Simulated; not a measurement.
**C5H8F: comparison of dispersion corrections from a Python script**

Aim: a comparison of dispersion corrections, for C5H8F, run from a script.

Computed with an electronic-structure code through its Python package. The levels of theory stand in the script.

## Step 1: The structure

Bond lengths: C1–C2 1.336 Å, C2–C3 1.506 Å, C3–C4 1.534 Å, C4–C5 1.526 Å, C5–F6 1.384 Å, C1–H7 1.086 Å, C1–H8 1.085 Å, C2–H9 1.086 Å, C3–H10 1.111 Å, C3–H11 1.112 Å, C4–H12 1.111 Å, C4–H13 1.111 Å, C5–H14 1.110 Å. Angles (14 of 21 angles, heavy atoms first): C1–C2–C3 121.8°, C2–C3–C4 112.2°, C3–C4–C5 111.9°, C4–C5–F6 110.4°, C1–C2–H9 119.2°, C3–C2–H9 119.0°, C2–C1–H7 121.0°, C2–C1–H8 120.0°, C2–C3–H10 109.1°, C2–C3–H11 109.3°, C4–C3–H10 109.4°, C4–C3–H11 109.3°, C3–C4–H12 109.8°, C3–C4–H13 109.2°.

c5h8f.xyz, read by the script:

```xyz
14

C     2.08070   -0.45020    0.29600
C     1.20100   -0.10230   -0.64780
C     0.08440    0.86980   -0.37210
C    -0.98540    0.27720    0.55440
C    -1.67400   -0.93180   -0.07320
F    -2.40270   -0.54920   -1.18530
H     2.01120   -0.04640    1.30140
H     2.88240   -1.14290    0.06180
H     1.31090   -0.50790   -1.64920
H    -0.38400    1.16830   -1.33480
H     0.50390    1.78930    0.09100
H    -0.52320   -0.02600    1.51830
H    -1.74820    1.05490    0.77490
H    -2.35710   -1.40280    0.66460
```

## Step 2: Script

disp.py

```python
"""Dispersion corrections for C5H8F."""

import dft as az


def main() -> None:
    geometry = az.Crystal.molecule_from_extxyz("c5h8f.xyz")

    model = geometry.calculation().basis(gaussian="def2-SVP").spin("collinear", total=1)
    for name in ["blyp", "pbe"]:
        for correction in ("d3bj", "d4"):
            data = model.functional(name, dispersion=correction).run(threads=1, pin="off").report
            print(f"{name:8s} {correction:5s} total {data['free_energy_ev']:.5f} eV, of which dispersion {1000 * data['dispersion']['energy']['ev']:.2f} meV")


if __name__ == "__main__":
    main()
```

## Step 3: The run

Command:

```sh
> python disp.py
```

The log of the run:

```text
blyp     d3bj  total -8020.96271 eV, of which dispersion -593.86 meV
blyp     d4    total -8020.96428 eV, of which dispersion -595.43 meV
pbe      d3bj  total -8014.05680 eV, of which dispersion -289.28 meV
pbe      d4    total -8014.03543 eV, of which dispersion -267.91 meV
```

It took 17 s on 1 thread of Intel Xeon 6975P-C (Granite Rapids), shared host; peak memory 0.25 GiB.

Lines on the test bed's own set-up are left out of the output.

## Step 4: What each run gave

From the records of these 4 runs:

```tsv
run	functional	dispersion	energy (eV)	<S²>	SCF cycles	CPU time (s)
1	blyp	d3bj	-8020.9627	0.75	20	4.4
2	blyp	d4	-8020.9643	0.75	20	4.1
3	pbe	d3bj	-8014.0568	0.75	21	4.2
4	pbe	d4	-8014.0354	0.75	21	3.7
```

Totals hang on method, basis and potentials, so only like runs compare.

## Step 5: What came out

| quantity | value |
| --- | --- |
| dispersion energy | -595.43 to -267.91 meV |
| runs compared | 4 |

**Reading.** The dispersion term depends on the functional it is damped for, so it isn't a property of the molecule alone. All 4 runs converged (20 to 21 cycles). Notes:
- The geometry is a force-field or estimated start, not a minimum of this method, and the basis set is short of its limit. D4 holds the three-body term, and d3bj doesn't.
- The species is open-shell (spin multiplicity 2).
